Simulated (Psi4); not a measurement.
# UBLYP/cc-pVTZ run of BF2 (SMILES F[B]F)

Aim: the energy change on altering one bond length of BF2 at UBLYP/cc-pVTZ, from 2 runs. 

The calculation is run with Psi4 1.11.

1 further run of the same task is left out (set aside as unsound or not needed).

## 1. The molecule

BF2 has 3 atoms, charge 0, and is taken as a doublet. SMILES: `F[B]F`. Geometry: relaxed at PBE0-D4/def2-TZVP.

Bond lengths: F1–B2 1.306 Å, B2–F3 1.306 Å. Angles: F1–B2–F3 121.1°.

## 2. The energy at UBLYP/cc-pVTZ

The input, input.inp:

```
memory 1.6 GB

molecule system {
  0 2
  F      0.513100    -1.044300     0.160000
  B      0.279000     0.240500     0.181300
  F     -0.802900     0.738900    -0.354600
  units angstrom
  symmetry c1
  no_reorient
  no_com
}

set basis cc-pVTZ
set reference uks
set puream true
set e_convergence 1e-09
set d_convergence 1e-08
set scf_type pk
set dft_radial_points 99
set dft_spherical_points 590
set maxiter 200

e_tot, wfn = energy('blyp', return_wfn=True)
```

Run with:

```sh
psi4 -i input.inp -o input.out -n 1
```

input.out:

```text
[...]
  Running in c1 symmetry.
[...]
  Nuclear repulsion =   55.302284297814481
[...]
  Multiplicity = 2
[...]
  Nalpha       = 12
  Nbeta        = 11
[...]
    Number of basis functions: 90
[...]
   @UKS iter   1:  -224.55396900137157   -3.06836e-01   6.09728e-03 DIIS/ADIIS
[...]
   @UKS iter  11:  -224.63885408890451   -1.02318e-12   1.47538e-09 DIIS
[...]
   @S^2 Observed:                7.513677112E-01
[...]
    Orbital Energies [Eh]
    ---------------------
    Alpha Occupied:
       1A    -24.329859     2A    -24.329844     3A     -6.661776
       4A     -1.156628     5A     -1.132340     6A     -0.533322
       7A     -0.496474     8A     -0.452502     9A     -0.447863
      10A     -0.400954    11A     -0.385779    12A     -0.202924
    Alpha Virtual:
      13A     -0.055251    14A      0.073644    15A      0.085337
      16A      0.143000    17A      0.146023    18A      0.292951
      19A      0.319077    20A      0.382860    21A      0.433151
      22A      0.453544    23A      0.473792    24A      0.561667
      25A      0.760960    26A      0.768335    27A      0.777459
[...]
  @UKS Final Energy:  -224.63885408890451
   => Energetics <=
    Nuclear Repulsion Energy =             55.3022842978144809
    One-Electron Energy =                -421.1393761186034794
    Two-Electron Energy =                 166.1739002043695166
    DFT Exchange-Correlation Energy =     -24.9756624724850234
    Empirical Dispersion Energy =           0.0000000000000000
    VV10 Nonlocal Energy =                  0.0000000000000000
    Total Energy =                       -224.6388540889045089
[...]
 Multipole Moments:
 ------------------------------------------------------------------------------------
     Multipole            Electronic (a.u.)      Nuclear  (a.u.)        Total (a.u.)
 ------------------------------------------------------------------------------------
 L = 1.  Multiply by 2.5417464519 to convert [e a0] to [Debye]
 Dipole X            :          2.3336827           -2.2926157            0.0410670
 Dipole Y            :          2.9596863           -2.9217056            0.0379808
 Dipole Z            :          1.6236070           -1.5966296            0.0269774
 Magnitude           :                                                    0.0621033
[...]
```

Run time: 10 s. Hardware: 1 thread of Intel Xeon Platinum 8488C (Sapphire Rapids), shared host; peak memory 0.73 GiB.

## 3. The distorted shape: energy and forces at UBLYP/cc-pVTZ

The input, bf2.xyz:

```xyz
3
BF2
F      0.583336    -1.429774     0.153609
B      0.279000     0.240500     0.181300
F     -0.802900     0.738900    -0.354600
```

The input, bf2.py:

```python
import psi4

psi4.set_memory(1600000000)
psi4.set_num_threads(1)
psi4.core.set_output_file('run.log', False)

with open('bf2.xyz') as f:
    atoms = ''.join(f.readlines()[2:])
m = psi4.geometry('0 2\n' + atoms + 'symmetry c1\nno_reorient\nno_com')

psi4.set_options({
    'basis': 'cc-pVTZ',
    'reference': 'uks',
    'puream': True,
    'e_convergence': 1e-09,
    'd_convergence': 1e-08,
    'scf_type': 'pk',
    'dft_radial_points': 99,
    'dft_spherical_points': 590,
    'maxiter': 200,
})

e, wfn = psi4.gradient("blyp", return_wfn=True)
psi4.oeprop(wfn, "DIPOLE", "MAYER_INDICES", "QUADRUPOLE")
print('gradient / Eh bohr^-1')
print(e.np.round(6))
print(f'energy = {wfn.energy():.10f} Eh')
for k, v in sorted(psi4.core.scalar_variables().items()):
    print(f'{k:45s} {v:18.10f}')
```

Run with:

```sh
python bf2.py
```

run.log (excerpt; [...] marks lines left out):

```text
[...]
  Running in c1 symmetry.
[...]
  Nuclear repulsion =   48.593030245616106
[...]
  Multiplicity = 2
[...]
  Nalpha       = 12
  Nbeta        = 11
[...]
    Number of basis functions: 90
[...]
   @UKS iter   1:  -224.50231735665355   -4.71322e-01   6.05426e-03 DIIS/ADIIS
[...]
   @UKS iter  12:  -224.58914308159069   -5.59908e-12   6.55483e-09 DIIS
[...]
   @S^2 Observed:                7.523207719E-01
[...]
  @UKS Final Energy:  -224.58914308159069
   => Energetics <=
    Nuclear Repulsion Energy =             48.5930302456161058
    One-Electron Energy =                -408.0848532843218663
    Two-Electron Energy =                 159.7478459809456126
    DFT Exchange-Correlation Energy =     -24.8451660238305294
    Empirical Dispersion Energy =           0.0000000000000000
    VV10 Nonlocal Energy =                  0.0000000000000000
    Total Energy =                       -224.5891430815906915
[...]
  -Total Gradient:
     Atom            X                  Y                   Z
    ------   -----------------  -----------------  -----------------
       1        0.019666470683    -0.093328354502    -0.000086023220
       2       -0.007663522792     0.083636041189     0.005545990186
       3       -0.012002356536     0.009700970208    -0.005458632706
[...]
 Multipole Moments:
 ------------------------------------------------------------------------------------
     Multipole            Electronic (a.u.)      Nuclear  (a.u.)        Total (a.u.)
 ------------------------------------------------------------------------------------
 L = 1.  Multiply by 2.5417464519 to convert [e a0] to [Debye]
 Dipole X            :          0.9421001           -1.0980745           -0.1559744
 Dipole Y            :         10.1938142           -9.4776682            0.7161460
 Dipole Z            :          1.7032035           -1.7053248           -0.0021212
 Magnitude           :                                                    0.7329377
 L = 2.  Multiply by 1.3450342976 to convert [e a0^2] to [Debye ang]
 Quadrupole XX       :        -45.1260530           33.0450937          -12.0809593
 Quadrupole XY       :         45.6807035          -44.6747910            1.0059126
[...]
```

Standard output:

```text
gradient / Eh bohr^-1
[[ 1.9666e-02 -9.3328e-02 -8.6000e-05]
 [-7.6640e-03  8.3636e-02  5.5460e-03]
 [-1.2002e-02  9.7010e-03 -5.4590e-03]]
energy = -224.5891430816 Eh
CURRENT ENERGY                                   -224.5891430816
CURRENT REFERENCE ENERGY                         -224.5891430816
DD SOLVATION ENERGY                                 0.0000000000
DFT FUNCTIONAL TOTAL ENERGY                      -224.5891430816
DFT TOTAL ENERGY                                 -224.5891430816
DFT VV10 ENERGY                                     0.0000000000
DFT XC ENERGY                                     -24.8451660238
GRID ELECTRONS ALPHA                               12.0000004699
GRID ELECTRONS BETA                                11.0000005131
GRID ELECTRONS TOTAL                               23.0000009830
NUCLEAR REPULSION ENERGY                           48.5930302456
ONE-ELECTRON ENERGY                              -408.0848532843
PCM POLARIZATION ENERGY                             0.0000000000
PE ENERGY                                           0.0000000000
SCF ITERATION ENERGY                             -224.5891430816
SCF ITERATIONS                                     12.0000000000
SCF TOTAL ENERGY                                 -224.5891430816
TWO-ELECTRON ENERGY                               159.7478459809
XC GRID RADIAL POINTS                              99.0000000000
XC GRID SPHERICAL POINTS                          590.0000000000
XC GRID TOTAL POINTS                           170675.0000000000
```

It took 16 s on 1 thread of Intel Xeon Platinum 8488C (Sapphire Rapids), shared host; peak memory 0.71 GiB.

## 4. Summary of results

Level: UBLYP/cc-pVTZ.

| quantity | value |
| --- | --- |
| first shape: total energy | -224.63885 Eh |
| first shape: dipole moment | 0.16 D |
| first shape: HOMO energy (highest over α and β) | -5.52 eV |
| first shape: LUMO energy (lowest over α and β) | -3.29 eV |
| first shape: ⟨S²⟩ | 0.751 |
| distorted shape: total energy | -224.58914 Eh |
| distorted shape: dipole moment | 1.86 D |
| distorted shape: HOMO energy (highest over α and β) | -6.65 eV |
| distorted shape: LUMO energy (lowest over α and β) | -4.54 eV |
| distorted shape: ⟨S²⟩ | 0.752 |
| distorted shape: largest force on an atom | 4.905 eV/Å |
| energy change with the F1–B2 bond stretched from 1.306 to 1.698 Å | 1.353 eV |

**Reading.** With the F1–B2 bond stretched from 1.306 to 1.698 Å the energy rises by 1.35 eV (31 kcal/mol). The first shape isn't relaxed at this level, so the change isn't measured from a minimum.
